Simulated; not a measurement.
Calculated with an electronic-structure code (gas phase, PBE0-D4/def2-TZVP geometries, no zero-point term in ΔE). CCSD(T)/CBS is the MP2 limit (def2-TZVPP, def2-QZVPP) plus CCSD(T) − MP2 in def2-TZVPP, frozen cores. Functionals use def2-TZVPP. B3LYP here is the variant with VWN-RPA as its local correlation; programs differ in this. One conformer a species, not always the lowest.

`CCC(O)(O)F` → `CCOC(O)F`  (isomerisation)

`CCC(O)(O)F`:

Cartesian coordinates in Å:
```
C 1.255 1.062 0.132
C 0.625 -0.302 0.334
C -0.862 -0.319 0.047
O -1.204 0.094 -1.235
O -1.345 -1.577 0.322
F -1.496 0.591 0.852
H 1.118 1.415 -0.892
H 2.326 1.021 0.337
H 0.810 1.800 0.801
H 0.756 -0.649 1.361
H 1.091 -1.052 -0.312
H -0.790 -0.512 -1.855
H -2.285 -1.575 0.107
```

`CCOC(O)F`:

Z-matrix (Å, degrees):
```
C
C 1 1.513
H 1 1.090 2 111.6
H 1 1.093 2 109.6 3 120.1
H 1 1.092 2 110.4 3 -120.9
O 2 1.422 1 113.6 3 65.2
H 2 1.092 1 110.4 3 -177.3
H 2 1.098 1 110.7 3 -58.3
C 6 1.371 2 115.5 1 -84.3
O 9 1.370 6 114.1 2 82.1
F 9 1.364 6 105.2 2 -157.7
H 9 1.096 6 112.4 2 -39.9
H 10 0.965 9 107.6 6 49.5
```

**Question.** Is it downhill or uphill in electronic energy at CCSD(T)/CBS, and by how much? (Estimate.)

**Answer.** Computed: Uphill: ΔE = +62.1 kJ/mol.

**Question.** What do these levels give: PBE0-D4, B3LYP-D4, B2PLYP, MP2/def2-TZVPP, MP2/CBS(def2), CCSD/CBS(def2)? (Estimate.)

**Answer.** Computed: PBE0-D4 57.6, B3LYP-D4 51.3, B2PLYP 54.3, MP2/def2-TZVPP 63.1, MP2/CBS(def2) 66.0, CCSD/CBS(def2) 61.8 kJ/mol.

Largest T1 diagnostic among the species: 0.011.

In def2-TZVPP, CCSD(T) changes the Hartree–Fock value by +8.7 kJ/mol (the triples alone add +0.2 kJ/mol) and MP2 changes it by +12.7 kJ/mol. From PBE to PBE0 (25 % exact exchange), in def2-TZVPP and without D4, ΔE moves by +4.1 kJ/mol.

Wall times of runs on species here (13 atoms): PBE0-D4/def2-TZVPP single point (2 runs), 1.4 to 3.8 s each; B3LYP-D4/def2-TZVPP single point (2 runs), 1.8 to 3.5 s each; MP2/def2-QZVPP single point (2 runs), 2.7 to 6.5 s each; CCSD(T)/def2-TZVPP single point (2 runs), 3.7 to 11 s each; PBE0-D4/def2-TZVP relaxation (2 runs), 6 to 18 s each. They ran on one NVIDIA H100 GPU, with 2 threads of AMD EPYC 7R13. The hosts and some GPUs were shared with other jobs. The program was a development build.
